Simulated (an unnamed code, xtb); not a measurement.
Stretching the N1–N2 bond in N2 (multiplicity 1 held). Energies count from the point at 1.091 Å.


Restricted levels (R-, RO-) in cc, def2 and unpolarised 6-31G sets keep to the state of the molecule at rest. U- levels take the lowest unrestricted solution at each point, which mixes spins at long bonds. Active spaces are followed from rest. Levels need not reach the same state.

Cores are frozen in the correlated methods.

Codes used: unnamed code; xtb for the GFN methods.  The GFN methods have no spin term and hold the electronic entropy of 300 K.

Energies in eV.

```csv
R (Å),GFN2-xTB,R-HF/cc-pVDZ,U-SCS-MP2/cc-pVDZ,"FIC-MRCISD on CASSCF(10,8)/cc-pVDZ","FIC-MRCISD+Q on CASSCF(10,8)/cc-pVDZ"
0.873,7.18,6.69,8.12,8.09,8.11
0.982,1.40,1.10,1.86,1.83,1.84
1.091,0.00,0.00,0.00,0.00,0.00
1.200,0.62,1.11,1.55,0.31,0.30
1.309,2.08,3.22,3.89,1.53,1.51
1.473,4.68,6.93,6.19,3.78,3.74
1.636,7.10,10.52,7.84,5.75,5.69
1.909,10.19,15.58,9.08,7.73,7.65
2.182,12.20,19.43,9.17,8.40,8.33
2.509,13.61,22.80,9.12,8.59,8.53
2.945,14.46,25.85,9.10,8.65,8.59
3.491,14.77,28.22,9.10,8.67,8.61
4.364,14.81,30.20,9.11,8.68,8.62
```

Doubts at one or more of the structures used: a restricted determinant that unrestricted orbitals would lower (R-HF/cc-pVDZ); a spin-contaminated determinant (U-SCS-MP2/cc-pVDZ).
